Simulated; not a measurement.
**Cost against result**

The pair of NH3 (SMILES N, atoms 1–4) and CH2F2 (SMILES FCF, atoms 5–9), both closed shells, in one local arrangement (a lower one may exist), relaxed at PBE0-D4/def2-TZVP:

```
9
angstrom
N -0.4732 -0.2066 -2.0081
H 0.1024 0.5902 -2.2487
H -1.1642 0.1030 -1.3359
H 0.1157 -0.8820 -1.5366
F 0.7114 -1.1088 1.0769
C 0.3301 0.1346 1.4486
F -1.0161 0.2189 1.3474
H 0.6145 0.2920 2.4922
H 0.7795 0.8588 0.7644
```

Interaction energies are counterpoise-corrected; the time is that of the whole pair.

Program: an electronic-structure code. Basis: as named in each row. Cores are frozen in the correlated methods. B3LYP uses VWN-RPA correlation. Extrapolation: Hartree–Fock as exp(−7.88 √X), correlation as X^−2.97.

Times are rough, for one single point on 4 threads of a shared host (Arm Neoverse V1).

The estimate by CCSD(T) at an estimated basis limit (MP2 extrapolated from triple and quadruple zeta, plus CCSD(T) − MP2 in triple zeta) is -5.3 kJ/mol.

```tsv
method	basis	time (s)	interaction energy (kJ/mol)	method less estimate
HF	STO-3G	under 1	1.6	6.8
PBE-D4	STO-3G	under 1	-4.1	1.2
SPW92	def2-SVP	under 1	-7.6	-2.4
B3LYP-D4	6-31G	under 1	-4.8	0.5
PBE-D4	def2-SVP	under 1	-5.1	0.1
PBE0-D4	def2-SVP	under 1	-4.4	0.9
PBE-D4	def2-TZVPPD	1	-5.9	-0.6
revPBE-D4	def2-TZVPPD	1	-4.1	1.2
BLYP-D4	def2-TZVPPD	2	-4.1	1.2
PBE0-D4	def2-TZVPPD	2	-5.4	-0.1
CCSD(T)	def2-SVP	2	-0.3	5.0
wB97M-V	def2-SVP	2	-3.1	2.2
HSE06-D4	def2-TZVPPD	2	-5.3	-0.1
B3LYP-D4	def2-TZVPPD	2	-4.8	0.4
r2SCAN-D4	def2-TZVPPD	3	-6.4	-1.1
B2PLYP	def2-TZVPPD	4	-2.2	3.1
wB97X-V	def2-TZVPPD	5	-5.6	-0.3
wB97M-V	def2-TZVPPD	6	-5.3	0.0
B97M-V	def2-TZVPPD	6	-5.6	-0.3
MP2	def2-QZVPPD	14	-4.4	0.9
CCSD(T)	def2-TZVPPD	120	-4.6	0.7
```

The T1 diagnostic stays at or below 0.012.
